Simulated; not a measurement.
# BNH2 (SMILES B[N]) at 6 levels

Aim: a comparison of 6 runs (U-r2SCAN/STO-3G, U-r2SCAN0/STO-3G, U-wB97M-V/STO-3G, UB3LYP/STO-3G, UBHLYP/STO-3G, UCCSDT(Q)/STO-3G) of BNH2. 

The calculation is run with an electronic-structure code.

50 further runs of the same task are left out: 50 set aside as unsound or not needed.

## 1. The molecule

The species is BNH2 (4 atoms), meant as a triplet with charge 0. SMILES: `B[N]`. The H4–B1 distance was set to 1.480 Å, away from the relaxed value.

Bond lengths: B1–N2 1.312 Å, B1–H3 1.184 Å. Angles: N2–B1–H3 118.7°. A long bond or contact: B1–H4 1.480 Å.

## 2. A single-point energy at U-r2SCAN/STO-3G (run 1)

molecule.yaml

```yaml
crystal:
  periodic: [false, false, false]
  atoms:
    - {symbol: B, position_ang: [-0.057407, -0.156521, 0.222144]}
    - {symbol: "N", position_ang: [1.020123, -0.354761, 0.943754]}
    - {symbol: H, position_ang: [-1.078577, -0.637091, 0.580674]}
    - {symbol: H, position_ang: [0.050890, 0.659060, -1.008340]}
basis:
  gaussian:
    orbitals: STO-3G
magnetization:
  spin_polarized: true
  initial_magnetization: 2
hamiltonian:
  xc: r2scan
accuracy: high
```

On the command line:

```
dft run molecule.yaml --threads 1 --pin off --max-ram 2610MiB --events-out events.jsonl --progress --plain --runs-dir runs
```

The program printed:

```text
Warning: RAYON_NUM_THREADS=1 ignored (pool sized by the plan → 1); use --threads N
Functional definition: r2SCAN
  name "r2SCAN"
  parameter k0 = 0.174
  parameter k1 = 0.065
  parameter a1 = 4.9479
  exchange = r2scan_x(k0 = k0, k1 = k1, a1 = a1)
  correlation = r2scan_c
187 factors; integrals over basis functions are off by at most 1.1e-8 eV
mean field evaluation 1: about -2164.1696 eV, gradient 6.8e0 eV
mean field evaluation 2: about -2164.1726 eV, gradient 7.3e0 eV
mean field evaluation 4: about -2164.5385 eV, gradient 4.1e-1 eV
mean field evaluation 8: about -2164.4867 eV, gradient 9.5e-3 eV
mean field evaluation 16: about -2164.4867 eV, gradient 2.9e-5 eV
mean field evaluation 32: about -2164.4994 eV, gradient 2.0e-7 eV
mean field -2164.49936173 eV, -79.5438843931 hartree, gradient 2.5e-8 eV, S^2 2.008514; 3 other end points of the search recorded, 0 dependent functions left out
reference -2164.49936234 eV, -79.5438844157 hartree; 8, 6 occupied and 4, 6 virtual orbitals, 187 factors
Total energy: -2164.49936234 eV, -79.5438844157 hartree
```

Wall time 6.3 s (1 thread of Arm Neoverse V1, shared host); peak memory 0.17 GiB.

## 3. A single-point energy at U-r2SCAN0/STO-3G (run 2)

run.yaml

```yaml
crystal:
  periodic: [false, false, false]
  atoms:
    - {symbol: B, position_ang: [-0.057407, -0.156521, 0.222144]}
    - {symbol: N, position_ang: [1.020123, -0.354761, 0.943754]}
    - {symbol: H, position_ang: [-1.078577, -0.637091, 0.580674]}
    - {symbol: H, position_ang: [0.050890, 0.659060, -1.008340]}
basis:
  gaussian:
    orbitals: STO-3G
magnetization:
  spin_polarized: true
  initial_magnetization: 2
hamiltonian:
  xc: {name: r2SCAN0}
accuracy: high
```

On the command line:

```
dft run run.yaml --threads 1 --pin off --max-ram 2610MiB --events-out events.jsonl --progress --plain --runs-dir runs
```

The program printed:

```text
Warning: RAYON_NUM_THREADS=1 ignored (pool sized by the plan → 1); use --threads N
Functional definition: r2SCAN0
  name "r2SCAN0"
  parameter a = 0.25
[... 3 set-up lines as earlier in the session ...]
  exchange = (1 - a)*r2scan_x(k0 = k0, k1 = k1, a1 = a1) + a*exact_x
[... 1 set-up line as earlier in the session ...]
187 factors; integrals over basis functions are off by at most 1.1e-8 eV
mean field evaluation 1: about -2163.9326 eV, gradient 7.5e0 eV
mean field evaluation 2: about -2164.2284 eV, gradient 5.7e0 eV
mean field evaluation 4: about -2164.4537 eV, gradient 2.1e-1 eV
mean field evaluation 8: about -2164.4168 eV, gradient 6.1e-3 eV
mean field evaluation 16: about -2164.4168 eV, gradient 1.5e-5 eV
mean field evaluation 32: about -2164.4168 eV, gradient 1.8e-7 eV
mean field -2164.41682107 eV, -79.5408510799 hartree, gradient 2.1e-8 eV, S^2 2.008960; 2 other end points of the search recorded, 0 dependent functions left out
reference -2164.41682154 eV, -79.5408510973 hartree; 8, 6 occupied and 4, 6 virtual orbitals, 187 factors
Total energy: -2164.41682154 eV, -79.5408510973 hartree
```

Run time: 6.6 s. Hardware: 1 thread of Arm Neoverse V1, shared host; peak memory 0.17 GiB.

Runs 3 to 5 aren't shown in full; the table further down has their settings and results.

## 4. The energy at UCCSDT(Q)/STO-3G (run 6)

in.yaml

```yaml
crystal:
  periodic: [false, false, false]
  atoms:
    - {symbol: B, position_ang: [-0.057407, -0.156521, 0.222144]}
    - {symbol: "N", position_ang: [1.020123, -0.354761, 0.943754]}
    - {symbol: H, position_ang: [-1.078577, -0.637091, 0.580674]}
    - {symbol: H, position_ang: [0.050890, 0.659060, -1.008340]}
basis:
  gaussian: {orbitals: STO-3G}
magnetization: {spin_polarized: true, initial_magnetization: 2}
scf: {omitted_lower_state_checks: [cluster_reference, increment]}
correlation: {method: ccsdt_q, frozen_orbitals: {B: 1, H: 0, "N": 1}}
accuracy: high
```

On the command line:

```
dft run in.yaml --threads 1 --pin off --max-ram 2610MiB --events-out events.jsonl --progress --plain --runs-dir runs
```

The program printed:

```text
Warning: RAYON_NUM_THREADS=1 ignored (pool sized by the plan → 1); use --threads N
[... 13 lines left out ...]
2 core orbitals not correlated: weight in the atoms' cores, before any rotation towards them, 1.000 or more for the frozen orbitals, at most 0.000 for the correlated occupied ones
[... 38 lines left out ...]
Total energy: -2155.84103133 eV, -79.2256966197 hartree
Checks for a lower state left out: cluster_reference, increment
```

It took 0.6 s on 1 thread of Arm Neoverse V1, shared host.

## 5. Overview of the runs

```tsv
run	level	frozen core orbitals	energy (Eh)	⟨S²⟩	wall time
1	U-r2SCAN/STO-3G	–	-79.543884	2.009	6.3 s
2	U-r2SCAN0/STO-3G	–	-79.540851	2.009	6.6 s
3	U-wB97M-V/STO-3G	–	-79.569298	2.004	15 s
4	UB3LYP/STO-3G	–	-79.588650	2.005	1.3 s
5	UBHLYP/STO-3G	–	-79.551894	2.009	1.2 s
6	UCCSDT(Q)/STO-3G	2	-79.225697	2.018	0.6 s
```

## 6. Summary of results

| quantity | value |
| --- | --- |
| run 6: total energy | -79.22570 Eh |
| run 6: correlation energy (2 core orbitals frozen) | -80.5 mEh |
| run 6: ⟨S²⟩ of the reference determinant | 2.018 |
| run 6: T1 diagnostic | 0.020 |

What this shows: Totals of different functionals can't be ranked against each other. In runs 1, 2, 3, 4, 5, 6 the basis is minimal, so the values are rough. All runs together took 31 s, the longest 15 s.
